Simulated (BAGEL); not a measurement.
# CH3BCl (SMILES C[B]Cl): UHF/STO-3G (density fitting with qzvpp-jkfit)

Aim: the vertical ionisation energy of CH3BCl at UHF/STO-3G (density fitting with qzvpp-jkfit), from 2 runs. 

Program for the calculation: BAGEL 1.2.2.

8 further runs of the same task are left out: 5 that didn't finish, 3 set aside as unsound or not needed.

## Step 1: Starting point

CH3BCl: 6 atoms, total charge 0, spin state doublet. SMILES: `C[B]Cl`. The shape is that of a PBE0-D4/def2-TZVP optimisation.

Bond lengths: C1–B2 1.544 Å, B2–Cl3 1.727 Å, C1–H4 1.099 Å, C1–H5 1.095 Å, C1–H6 1.091 Å. Angles: C1–B2–Cl3 126.1°, B2–C1–H4 106.5°, B2–C1–H5 113.2°, B2–C1–H6 113.0°, H4–C1–H5 107.2°, H4–C1–H6 106.6°, H5–C1–H6 109.9°.

## Step 2: A single-point energy at UHF/STO-3G (density fitting with qzvpp-jkfit)

File job.json:

```json
{ "bagel": [

{
  "title": "molecule",
  "basis": "sto-3g",
  "df_basis": "qzvpp-jkfit",
  "angstrom": true,
  "geometry": [
    { "atom": "C", "xyz": [      -0.289900,       0.325200,      -0.312400 ] },
    { "atom": "B", "xyz": [       0.195300,      -1.059500,       0.167700 ] },
    { "atom": "Cl", "xyz": [       1.467800,      -1.355700,       1.297800 ] },
    { "atom": "H", "xyz": [      -1.073500,       0.641700,       0.390700 ] },
    { "atom": "H", "xyz": [       0.494200,       1.088800,      -0.289700 ] },
    { "atom": "H", "xyz": [      -0.752000,       0.295400,      -1.300400 ] }
  ]
},

{
  "title": "uhf",
  "nopen": 1
},

{
  "title": "print",
  "file": "orbitals.molden",
  "orbitals": true
}

]}
```

The run is started by

```sh
$ BAGEL_NUM_THREADS=1 BAGEL job.json > job.out
```

The log of the run:

```text
* using 1 threads per process

  ===============================================================
  ===============================================================

  *** Geometry ***

  { "atom" : "C", "xyz" : [     -0.547832,      0.614539,     -0.590350 ] },
  { "atom" : "B", "xyz" : [      0.369064,     -2.002165,      0.316907 ] },
  { "atom" : "Cl", "xyz" : [      2.773740,     -2.561902,      2.452487 ] },
  { "atom" : "H", "xyz" : [     -2.028621,      1.212637,      0.738316 ] },
  { "atom" : "H", "xyz" : [      0.933903,      2.057534,     -0.547454 ] },
  { "atom" : "H", "xyz" : [     -1.421074,      0.558225,     -2.457400 ] },

  Number of auxiliary basis functions:      332

  Since a DF basis is specified, we compute 2- and 3-index integrals:
    o Being stored without compression. Storage requirement is 0.001 GB

  Number of basis functions:       22
  Number of electrons      :       31

    * METHOD: MOLECULE                             0.09

  *** Open-shell HF ***

  === Nuclear Repulsion ===
    76.0293517167

      * DIIS with orbital gradients will be used.

  === UHF iteration (sto-3g) ===
      0       -518.01329544          0.02504491           0.02
      1       -518.06522992          0.00759807           0.01
      2       -518.07185334          0.00320663           0.01
      3       -518.07354753          0.00096186           0.01
      4       -518.07377861          0.00024998           0.02
      5       -518.07381716          0.00006080           0.01
      6       -518.07382160          0.00001989           0.01
      7       -518.07382260          0.00001120           0.01
      8       -518.07382296          0.00000735           0.01
      9       -518.07382305          0.00000333           0.01
     10       -518.07382305          0.00000174           0.01
     11       -518.07382306          0.00000073           0.01
     12       -518.07382307          0.00000030           0.01
     13       -518.07382307          0.00000009           0.01
     14       -518.07382307          0.00000003           0.01
     15       -518.07382307          0.00000002           0.01
     16       -518.07382307          0.00000001           0.01
    * SCF iteration converged.

    * S^2 (UHF) is 0.7524

    * Permanent dipole moment:
           (    0.554258,    -0.251810,     0.448505) a.u.

    * METHOD: UHF                                  0.31

    * METHOD: PRINT                                0.00

  ===============================================================
```

Run time: 0.57 s. Hardware: 1 thread of Intel Xeon Platinum 8375C at 2.90GHz (Ice Lake), shared host; peak memory 0.08 GiB.

## Step 3: The singlet cation at the same level

File input.json:

```json
{ "bagel": [

{
  "title": "molecule",
  "basis": "sto-3g",
  "df_basis": "qzvpp-jkfit",
  "angstrom": true,
  "geometry": [
    { "atom": "C", "xyz": [   -0.289900,    0.325200,   -0.312400 ] },
    { "atom": "B", "xyz": [    0.195300,   -1.059500,    0.167700 ] },
    { "atom": "Cl", "xyz": [    1.467800,   -1.355700,    1.297800 ] },
    { "atom": "H", "xyz": [   -1.073500,    0.641700,    0.390700 ] },
    { "atom": "H", "xyz": [    0.494200,    1.088800,   -0.289700 ] },
    { "atom": "H", "xyz": [   -0.752000,    0.295400,   -1.300400 ] }
  ]
},
{ "title": "hf", "charge": 1 },
{ "title": "print", "file": "orbitals.molden", "orbitals": true }

]}
```

The run is started by

```sh
$ BAGEL_NUM_THREADS=1 BAGEL input.json > input.out
```

The log of the run:

```text
* using 1 threads per process

  ===============================================================
  ===============================================================

  *** Geometry ***

  { "atom" : "C", "xyz" : [     -0.547832,      0.614539,     -0.590350 ] },
  { "atom" : "B", "xyz" : [      0.369064,     -2.002165,      0.316907 ] },
  { "atom" : "Cl", "xyz" : [      2.773740,     -2.561902,      2.452487 ] },
  { "atom" : "H", "xyz" : [     -2.028621,      1.212637,      0.738316 ] },
  { "atom" : "H", "xyz" : [      0.933903,      2.057534,     -0.547454 ] },
  { "atom" : "H", "xyz" : [     -1.421074,      0.558225,     -2.457400 ] },

  Number of auxiliary basis functions:      332

  Since a DF basis is specified, we compute 2- and 3-index integrals:
    o Being stored without compression. Storage requirement is 0.001 GB

  Number of basis functions:       22
  Number of electrons      :       31

    * METHOD: MOLECULE                             0.08

  *** RHF ***

  === Nuclear Repulsion ===
    76.0293517167

      * DIIS with orbital gradients will be used.

  === RHF iteration (sto-3g) ===
      0       -517.70530826          0.02363689           0.01
      1       -517.80175884          0.01140708           0.01
      2       -517.82210028          0.00189480           0.01
      3       -517.82308367          0.00050050           0.01
      4       -517.82316058          0.00021660           0.01
      5       -517.82317966          0.00005729           0.01
      6       -517.82318083          0.00001171           0.01
      7       -517.82318087          0.00000255           0.01
      8       -517.82318087          0.00000090           0.01
      9       -517.82318087          0.00000030           0.01
     10       -517.82318087          0.00000010           0.01
     11       -517.82318087          0.00000004           0.01
     12       -517.82318087          0.00000001           0.01
     13       -517.82318087          0.00000000           0.01
    * SCF iteration converged.

    * Permanent dipole moment:
           (    1.272533,     0.098754,     1.051512) a.u.

    * METHOD: HF                                   0.17

    * METHOD: PRINT                                0.00

  ===============================================================
```

It took 0.42 s on 1 thread of Intel Xeon Platinum 8375C at 2.90GHz (Ice Lake), shared host; peak memory 0.08 GiB.

## Step 4: Results

At UHF/STO-3G (density fitting with qzvpp-jkfit):

| quantity | value |
| --- | --- |
| doublet CH3BCl: total energy | -518.07382 Eh |
| doublet CH3BCl: dipole moment | 1.92 D |
| doublet CH3BCl: ⟨S²⟩ | 0.752 |
| singlet cation: total energy | -517.82318 Eh |
| singlet cation: HOMO energy | -19.25 eV |
| singlet cation: LUMO energy | -5.46 eV |
| singlet cation: HOMO–LUMO gap | 13.79 eV |
| vertical ionisation energy (to the singlet cation) | 6.820 eV |

Removing an electron at fixed nuclei costs 6.82 eV (157 kcal/mol). Only the singlet of the ionised species was computed; a triplet could lie lower. In a minimal basis such a difference can be off by several eV, whatever the method.
